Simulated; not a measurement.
A nudged elastic band was laid between two geometries of CH$_{6}$Si (8 atoms, charge 0, multiplicity 1).

These are results of RKS B3LYP-D4/def2-SVP, not measurements.

| Quantity | Value |
| --- | --- |
| movable images | 9 |
| climbing image | yes |
| spring | 5.0 eV/Å² |
| optimiser | quadratic models (default) |
| start path | through a guess of the saddle point |
| force threshold | 0.03 eV/Å |
| iteration limit | 60 |
| end points | relaxed |

First end point:

```xyz
8
Properties=species:S:1:pos:R:3
Si 0.170 -0.023 0.339
H -0.251 -0.294 1.746
C 2.051 0.026 0.205
H 2.490 -0.936 0.514
H 2.366 0.228 -0.831
H 2.469 0.815 0.849
H -0.422 1.282 -0.084
H -0.393 -1.097 -0.533
```

Last end point:

```xyz
8
Properties=species:S:1:pos:R:3
Si -0.866 -0.021 0.420
H 1.148 -0.100 1.164
C 2.095 -0.023 0.574
H 2.555 -1.020 0.557
H 1.913 0.330 -0.448
H 2.730 0.694 1.113
H -0.575 1.170 -0.497
H -0.519 -1.029 -0.679
```

Which bonds break or form, and what moves?

Bonds broken: Si1–H2, Si1–C3. Bonds formed: H2–C3. CH6Si becomes CH4 + H2Si.

Give the energies along the band, and the barrier.

The forces met the threshold. The highest image is number 5 of 0 to 10, 3.07 eV above the first end and 0.92 eV above the last; the last end lies 2.15 eV above the first. A vibrational analysis at the climbing image gives one clearly imaginary mode, 1200i cm⁻¹: a first-order saddle point. The orbitals stay closed-shell, which can raise the energy where a bond breaks towards radicals; this wasn't checked here.

```tsv
image	path coordinate (Å)	energy (eV)	Si1–H2 (Å)	Si1–C3 (Å)	H2–C3 (Å)
0	0.00	0.00	1.49	1.89	2.79
1	0.30	0.08	1.49	1.87	2.59
2	0.61	0.48	1.48	1.86	2.32
3	0.91	1.38	1.45	1.94	2.04
4	1.22	2.57	1.45	2.12	1.80
5	1.52	3.07	1.52	2.32	1.57
6	1.76	2.79	1.62	2.41	1.33
7	2.01	2.36	1.76	2.56	1.17
8	2.25	2.19	1.93	2.74	1.13
9	2.49	2.15	2.09	2.90	1.12
10	2.73	2.15	2.15	2.97	1.12
```

What is the geometry of the highest image?


```xyz
8
Properties=species:S:1:pos:R:3
Si -0.376 -0.046 0.397
H 0.755 -0.174 1.398
C 1.943 -0.004 0.388
H 2.359 -0.999 0.586
H 2.056 0.273 -0.665
H 2.390 0.758 1.040
H -0.358 1.291 -0.276
H -0.288 -1.098 -0.664
```

What are the harmonic wavenumbers there?

1200i, 93, 366, 516, 639, 766, 793, 978, 990, 1160, 1425, 1441, 2145, 2185, 2189, 3065, 3189, 3205 cm⁻¹.

The band took 17 iterations and about 4 core-minutes.

Run time: 3.8 min on 1 thread of Arm Neoverse V1, on a shared host, peak memory 0.11 GiB.
